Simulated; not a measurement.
## How the band gap of SrTaNO₂ (I4/mcm, No. 140; cell taken from a computed entry) moves with the method

No measured value is used here.

| level (code) | value (eV) |
|---|---|
| LDA | 0.75 |
| PBEsol+SOC | 0.76 (direct) |
| HSE06 | 2.08 |
| PBE0 | 2.77 |

Computed values are for a static lattice. Spin–orbit coupling is included only where a level's name says +SOC; with heavier elements it mostly lowers gaps and can invert bands.  Values are at the PBEsol cell. Cutoffs and k meshes differ between the levels. The program's density-functional and Hartree–Fock values are scalar-relativistic unless marked +SOC, with PAW data made under PBE.

The program is a first-principles code.
